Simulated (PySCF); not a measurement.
Gas-phase reaction: Al(CH3)2OH + C4H6 (butadiene) = AlOH + 2 C3H6 (cyclic)

Method: PySCF energies plus ideal-gas RRHO corrections (1 bar). S°(298 K) at PBE0/def2-TZVP differs from the NASA 1993 table for AlOH (+24 J/mol/K); whether the harmonic model or the table's entry is off was not settled. † marks an energy on the PBE0/def2-TZVP geometry and frequencies. CCSD(T) freezes the core. All species are closed-shell singlets. B3LYP is the form with VWN-RPA correlation. Methyl groups turn as free rotors in Al(CH3)2OH. Al(CH3)2OH: computed as isolated molecules; such fragments, hydroxides, amides, oligomers or adducts are transient or little studied in the gas. CCSD(T) isn't extrapolated to the basis-set limit. The harmonic model lacks anharmonicity and excited electronic states, which grow with temperature; levels with a mode under 35 cm⁻¹ are left out. Internal rotation in C4H6 (butadiene) is treated as a harmonic vibration of one conformer, which makes the entropy rough. Soft modes under 120 cm⁻¹ make the harmonic entropy rough for AlOH.

ΔH° and ΔS° at 298 K: B3LYP/def2-TZVP† 193 kJ, 93 J/K; BLYP/def2-TZVP† 202 kJ, 93 J/K; CCSD(T)/def2-SVP† 163 kJ, 93 J/K; HF/def2-TZVP† 185 kJ, 93 J/K; M06-2X/def2-TZVP† 161 kJ, 93 J/K.

Q: With the heat capacities included, give log10 K (1 bar) at 800, 1000, 1400, 1800, 2500 K from B3LYP/def2-TZVP†, BLYP/def2-TZVP†, CCSD(T)/def2-SVP†, HF/def2-TZVP†, M06-2X/def2-TZVP†.

A: 
```
T (K)  B3LYP/def2-TZVP†  BLYP/def2-TZVP†  CCSD(T)/def2-SVP†  HF/def2-TZVP†  M06-2X/def2-TZVP†
-----  ----------------  ---------------  -----------------  -------------  -----------------
800                -8.1             -8.7               -6.2           -7.6               -6.0
1000               -5.7             -6.2               -4.1           -5.3               -4.0
1400               -3.0             -3.3               -1.9           -2.7               -1.8
1800               -1.5             -1.8               -0.6           -1.3               -0.6
2500               -0.1             -0.3                0.5            0.1                0.6
```
